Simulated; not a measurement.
The input, for the program:

```yaml
crystal:
  periodic: [false, false, false]
  atoms:
    - {symbol: Al, position_ang: [0.000000, 0.000000, -1.805647]}
    - {symbol: O, position_ang: [0.000000, 0.000000, -0.131177]}
    - {symbol: H, position_ang: [0.000000, 0.000000, 1.936823]}
basis:
  gaussian: {orbitals: cc-pVTZ-DK}
magnetization: {spin_polarized: false}
correlation: {method: dmrg, electrons: outside_noble_gas}
scf: {lower_state_search: full}
```

```sh
$ dft run in.yaml --threads 1 --pin off --events-out ev --progress --plain --max-ram 2393MiB
```

(1) What does the program do with this input?

Answers

(1) Refused. The input was made wrong on purpose (a method name that the input doesn't accept), so the run isn't a sound calculation of what was asked.
```
Error: YAML parse error: error: line 10 column 23: unknown variant `dmrg`, expected one of mp2, rpa, ccsd, ccsd_t, bccd, bccd_t, ccsdt, ccsdt_q, ccsdt_q_b, ccsdtq, fci, sc_nevpt2, fic_nevpt4_sd, fic_mrcisd_q, fic_mrcisd_q_relaxed
  --> <input>:10:23
   |
 8 |   gaussian: {orbitals: cc-pVTZ-DK}
 9 | magnetization: {spin_polarized: false}
10 | correlation: {method: dmrg, electrons: outside_noble_gas}
   |                       ^ unknown variant `dmrg`, expected one of mp2, rpa, ccsd, ccsd_t, bccd, bccd_t, ccsdt, ccsdt_q, ccsdt_q_b, ccsdtq, fci, sc_nevpt2, fic_nevpt4_sd, fic_mrcisd_q, fic_mrcisd_q_relaxed
11 | scf: {lower_state_search: full}
   |
```

Time and hardware: the CCSD(T)/cc-pVTZ-DK run behind this (3 atoms in its input) lasted 0.03 s of wall time on one thread of Arm Neoverse V2. The host was shared, so the time is rough. The program was a development build.
